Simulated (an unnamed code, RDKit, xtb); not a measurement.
# C3H2Cl2O: which of the isomers drawn lies lowest?

Which of a sample of isomers of C3H2Cl2O is the most stable in the gas at 298.15 K, and what are its properties? The sample is small against all isomers, and the most stable one of this formula need not be in it.

Plan: many cheap relaxations first (GFN2-xTB), then density-functional screening, relaxation at B3LYP/def2-SVP, vibrations and a final energy. The numbers are computed, not measured.

**1. Drawing up candidates**

Isomers were taken from a list of plausible structures; this is a sample, not all of them. That gives 4 candidates.

```csv
label,SMILES,spin
c199,O=C=C(Cl)CCl,singlet
c609,O=C(Cl)/C=C/Cl,singlet
c797,C=C(Cl)C(=O)Cl,singlet
c830,O=C/C(Cl)=C\Cl,singlet
```

Candidates are built by distance geometry, with a force field where one applies, in up to four conformers (letters a to d).

**2. Cheap relaxation of all starts**

All 7 starts are relaxed the same way. One of them, c609a (taken from a list of plausible isomers, embedded by distance geometry and MMFF94), in full:

start.xyz

```xyz
8
c609a
C      0.047523     1.824265    -1.570056
C     -0.468153     0.956433    -0.477516
C     -0.584241    -0.355959    -0.666012
Cl     0.142119     3.559839    -1.232582
Cl    -1.120311    -1.378955     0.591387
O      0.379529     1.320962    -2.659996
H     -0.675917     1.429176     0.431243
H     -0.297671    -0.882246    -1.554279
```

Run with:

```sh
xtb start.xyz --gfn 2 --opt
```

Output (excerpt; [...] marks lines left out):

```text
* xtb version 6.7.1
[...]
          :  # basis functions                  38          :
[...]
          :  # electrons                        34          :
[...]
          :  Hamiltonian                  GFN2-xTB          :
[...]
          :  net charge                          0          :
          :  unpaired electrons                  0          :
[...]
   *** convergence criteria satisfied after 14 iterations ***
[...]
   *** GEOMETRY OPTIMIZATION CONVERGED AFTER 8 ITERATIONS ***
[...]
   *** convergence criteria satisfied after 3 iterations ***
[...]
         ::                     SUMMARY                     ::
         :::::::::::::::::::::::::::::::::::::::::::::::::::::
         :: total energy             -20.577167894923 Eh    ::
         :: gradient norm              0.000764924358 Eh/a0 ::
         :: HOMO-LUMO gap              3.225080286081 eV    ::
         ::.................................................::
         :: SCC energy               -20.736817828536 Eh    ::
         :: -> isotropic ES            0.028995098852 Eh    ::
         :: -> anisotropic ES         -0.001331853257 Eh    ::
         :: -> anisotropic XC          0.003713186241 Eh    ::
         :: -> dispersion             -0.005841492876 Eh    ::
         :: repulsion energy           0.159649933613 Eh    ::
         :: add. restraining           0.000000000000 Eh    ::
         :: total charge               0.000000000000 e     ::
         :::::::::::::::::::::::::::::::::::::::::::::::::::::
[...]
        17        2.0000           -0.4432984             -12.0628 (HOMO)
        18                         -0.3247789              -8.8377 (LUMO)
[...]
     #   Z          covCN         q      C6AA      α(0)
     1   6 C        2.737     0.308    21.775     7.640
     2   6 C        2.983    -0.070    29.734     8.945
     3   6 C        2.812     0.075    26.303     8.403
     4  17 Cl       0.956    -0.149   103.803    15.587
     5  17 Cl       0.940    -0.069   101.299    15.398
     6   8 O        0.875    -0.303    19.836     5.972
     7   1 H        0.926     0.102     1.766     2.078
     8   1 H        0.925     0.106     1.732     2.058
[...]
     #   Z sym  total        # sym  WBO       # sym  WBO       # sym  WBO
 ---------------------------------------------------------------------------
     1   6 C    3.927 --     6 O    1.853     2 C    1.074     4 Cl   0.944
     2   6 C    3.980 --     3 C    1.771     1 C    1.074     7 H    0.958
                             5 Cl   0.101
     3   6 C    3.924 --     2 C    1.771     5 Cl   1.083     8 H    0.955
     4  17 Cl   1.177 --     1 C    0.944     6 O    0.179
     5  17 Cl   1.255 --     3 C    1.083     2 C    0.101
     6   8 O    2.179 --     1 C    1.853     4 Cl   0.179
     7   1 H    0.990 --     2 C    0.958
     8   1 H    0.989 --     3 C    0.955
 ---------------------------------------------------------------------------
[...]
molecular dipole:
                 x           y           z       tot (Debye)
 q only:       -0.297      -0.638       0.610
   full:       -0.328      -0.549       0.731       2.469
molecular quadrupole (traceless):
[...]
          | TOTAL ENERGY              -20.577167894923 Eh   |
          | GRADIENT NORM               0.000764924358 Eh/α |
          | HOMO-LUMO GAP               3.225080286081 eV   |
           -------------------------------------------------
[...]
```

**3. What the search left**

7 of the 7 relaxations converged. 7 distinct structures remain:

```csv
label,start,SMILES after,spin,energy (kcal/mol)
c609a,drawn,O=C(Cl)/C=C/Cl,singlet,0.0
c609b,drawn,O=C(Cl)/C=C/Cl,singlet,0.3
c797a,drawn,C=C(Cl)C(=O)Cl,singlet,3.2
c797b,drawn,C=C(Cl)C(=O)Cl,singlet,3.5
c199a,drawn,O=C=C(Cl)CCl,singlet,11.2
c830b,drawn,O=C/C(Cl)=C\Cl,singlet,13.9
c830a,drawn,O=C/C(Cl)=C\Cl,singlet,14.6
```

**4. Single points on the low minima**

A choice of the minima (the low ones first, few conformers of a pattern, up to a cap) and the lowest that fell apart get a single point at r2SCAN-D4/def2-SVP on the tight-binding geometry, and one at HF/STO-3G for comparison. The lowest singlets are also tried as triplets at the same geometry (label ending in t). The first, c609a:

input.yaml

```yaml
crystal:
  periodic: [false, false, false]
  atoms:
    - {symbol: C, position_ang: [0.051662, 1.759350, -1.605601]}
    - {symbol: C, position_ang: [-0.442042, 0.963757, -0.491375]}
    - {symbol: C, position_ang: [-0.567054, -0.360422, -0.629073]}
    - {symbol: Cl, position_ang: [0.126421, 3.477066, -1.191709]}
    - {symbol: Cl, position_ang: [-1.128929, -1.376734, 0.599137]}
    - {symbol: O, position_ang: [0.384748, 1.390765, -2.686785]}
    - {symbol: H, position_ang: [-0.695230, 1.475358, 0.423162]}
    - {symbol: H, position_ang: [-0.306699, -0.855625, -1.555568]}
basis:
  gaussian:
    orbitals: def2-SVP
hamiltonian:
  xc: {name: r2SCAN}
  dispersion: d4
total_charge: 0
magnetization:
  spin_polarized: false
  initial_magnetization: 0
scf:
  lower_state_search: "off"
```

Run with:

```sh
dft run input.yaml --threads 2 --pin off --max-ram 4350MiB --events-out events.jsonl --progress --plain --runs-dir runs
```

Output (excerpt; [...] marks lines left out):

```text
Warning: RAYON_NUM_THREADS=2 ignored (pool sized by the plan → 2); use --threads N
Functional definition: r2SCAN
  name "r2SCAN"
[...]
1123 factors; their error is unknown
[...]
mean field -30219.22821075 eV, -1110.5361534163 hartree, gradient 4.7e-6 eV, S^2 0.000000; 0 other end points of the search recorded, 0 dependent functions left out
reference -30219.22821672 eV, -1110.5361536357 hartree; 31, 31 occupied and 71, 71 virtual orbitals, 1123 factors
Total energy: -30219.28144321 eV, -1110.5381096733 hartree
Checks for a lower state left out: stability, starts, cluster_reference, orbital_swaps, neighbouring_geometries, increment
```

Run time: 1.7 s. Hardware: 2 threads of Intel Xeon, shared host; peak memory 0.14 GiB.

Relative energies in kcal/mol, each column from its lowest structure that stays in one piece:

```csv
label,SMILES,spin,GFN2-xTB,HF/STO-3G,r2SCAN-D4/def2-SVP
c609a,O=C(Cl)/C=C/Cl,singlet,0.0,0.0,0.0
c609b,O=C(Cl)/C=C/Cl,singlet,0.3,0.3,0.1
c797b,C=C(Cl)C(=O)Cl,singlet,3.5,0.7,3.8
c797a,C=C(Cl)C(=O)Cl,singlet,3.2,2.7,4.6
c830a,O=C/C(Cl)=C\Cl,singlet,14.6,11.7,16.5
c830b,O=C/C(Cl)=C\Cl,singlet,13.9,13.2,18.1
c199a,O=C=C(Cl)CCl,singlet,11.2,7.9,20.9
c609at,O=C(Cl)/C=C/Cl,triplet,–,–,74.7
c797bt,C=C(Cl)C(=O)Cl,triplet,–,–,77.3
```

**5. Refinement at B3LYP/def2-SVP**

3 candidates are relaxed at B3LYP/def2-SVP (chosen among the lowest in one piece, one conformer a pattern). The first, c609a:

Changes to input.yaml since step 4:

```diff
@@ -15,9 +15,6 @@
 hamiltonian:
-  xc: {name: r2SCAN}
-  dispersion: d4
-total_charge: 0
-magnetization:
-  spin_polarized: false
-  initial_magnetization: 0
+  xc: {name: B3LYP}
 scf:
-  lower_state_search: "off"
+  lower_state_search: off
+relax:
+  f_tol: 0.003
```

Run with:

```sh
dft run input.yaml --threads 2 --pin off --max-ram 4350MiB --events-out events.jsonl --progress --plain --runs-dir runs
```

Output (excerpt; [...] marks lines left out):

```text
Warning: RAYON_NUM_THREADS=2 ignored (pool sized by the plan → 2); use --threads N
[...]
Functional definition: B3LYP
  name "B3LYP"
[...]
1096 factors; integrals over basis functions are off by at most 3.9e-4 eV
[...]
mean field -30224.26205740 eV, -1110.7211438687 hartree, gradient 4.6e-6 eV, S^2 0.000000; 0 other end points of the search recorded, 0 dependent functions left out
[...]
reference -30224.26227371 eV, -1110.7211518181 hartree; 31, 31 occupied and 71, 71 virtual orbitals, 1096 factors
relax step   1: F+E_penalty+E_count = -30224.26205740 eV  Δ(F+E_penalty+E_count) = +0.000e0 eV  max|allowed force component| = 7.909e-1 eV/Å  Δτ_max = 0.0000 Å  (16 SCF iters, accepted)
[...]
relax step   6: F+E_penalty+E_count = -30224.30487660 eV  Δ(F+E_penalty+E_count) = -1.458e-5 eV  max|allowed force component| = 4.090e-3 eV/Å  Δτ_max = 0.0016 Å  (14 SCF iters, accepted)
[...]
Total energy: -30224.30509560 eV, -1110.7227254935 hartree
Atom 0 at     0.055859     1.767253    -1.615826 Å, force    -0.000087    -0.000577     0.000022 eV/Å
Atom 1 at    -0.445881     0.966917    -0.481285 Å, force    -0.000192     0.002631     0.001745 eV/Å
Atom 2 at    -0.565872    -0.362265    -0.630381 Å, force     0.000200    -0.001665    -0.001270 eV/Å
Atom 3 at     0.140436     3.525025    -1.206506 Å, force    -0.000167    -0.000381     0.000248 eV/Å
Atom 4 at    -1.135558    -1.409509     0.606707 Å, force     0.000098     0.000257    -0.000191 eV/Å
Atom 5 at     0.381811     1.372552    -2.691295 Å, force     0.000593    -0.000279    -0.001742 eV/Å
Atom 6 at    -0.705657     1.475443     0.447266 Å, force    -0.000236    -0.000566     0.000430 eV/Å
Atom 7 at    -0.302262    -0.861902    -1.566494 Å, force    -0.000210     0.000581     0.000758 eV/Å
Dipole moment:    -0.155822    -0.297413     0.334330 e Å
Checks for a lower state left out: stability, starts, cluster_reference, orbital_swaps, neighbouring_geometries, increment
```

It took 14 s on 2 threads of Intel Xeon, shared host; peak memory 0.21 GiB.

Energy change by step (eV): 0.0000, -0.0332, -0.0419, -0.0411, -0.0428, -0.0428, -0.0428.

After the run. Bond lengths: C1–C2 1.476 Å, C2–C3 1.343 Å, C1–Cl4 1.807 Å, C3–Cl5 1.718 Å, C1–O6 1.191 Å, C2–H7 1.090 Å, C3–H8 1.093 Å. Angles: C1–C2–C3 118.8°, C2–C1–Cl4 111.7°, C2–C1–O6 127.4°, Cl4–C1–O6 120.9°, C2–C3–Cl5 123.6°, C1–C2–H7 118.9°, C3–C2–H7 122.3°, C2–C3–H8 121.7°, Cl5–C3–H8 114.7°.

**6. After refinement**

```csv
label,spin,r2SCAN-D4/def2-SVP (kcal/mol),"B3LYP/def2-SVP, relaxed (kcal/mol)",time
c609a,singlet,0.0,0.0,14 s
c797b,singlet,3.8,4.3,14 s
c830a,singlet,16.5,15.8,15 s
```

c609a: Bond lengths: C1–C2 1.476 Å, C2–C3 1.343 Å, C1–Cl4 1.807 Å, C3–Cl5 1.718 Å, C1–O6 1.191 Å, C2–H7 1.090 Å, C3–H8 1.093 Å. Angles: C1–C2–C3 118.8°, C2–C1–Cl4 111.7°, C2–C1–O6 127.4°, Cl4–C1–O6 120.9°, C2–C3–Cl5 123.6°, C1–C2–H7 118.9°, C3–C2–H7 122.3°, C2–C3–H8 121.7°, Cl5–C3–H8 114.7°.

c797b: Bond lengths: C1–C2 1.339 Å, C2–C3 1.498 Å, C2–Cl4 1.743 Å, C3–Cl5 1.808 Å, C3–O6 1.185 Å, C1–H7 1.091 Å, C1–H8 1.090 Å. Angles: C1–C2–C3 125.6°, C1–C2–Cl4 121.4°, C3–C2–Cl4 113.0°, C2–C3–Cl5 114.0°, C2–C3–O6 125.8°, Cl5–C3–O6 120.3°, C2–C1–H7 120.5°, C2–C1–H8 120.3°, H7–C1–H8 119.2°.

c830a: Bond lengths: C1–C2 1.490 Å, C2–C3 1.348 Å, C2–Cl4 1.739 Å, C3–Cl5 1.730 Å, C1–O6 1.205 Å, C1–H7 1.115 Å, C3–H8 1.092 Å. Angles: C1–C2–C3 125.1°, C1–C2–Cl4 116.0°, C3–C2–Cl4 118.9°, C2–C1–O6 124.0°, C2–C3–Cl5 124.7°, C2–C1–H7 113.7°, O6–C1–H7 122.3°, C2–C3–H8 121.5°, Cl5–C3–H8 113.8°.

(Part 1 of 2 ends here.)
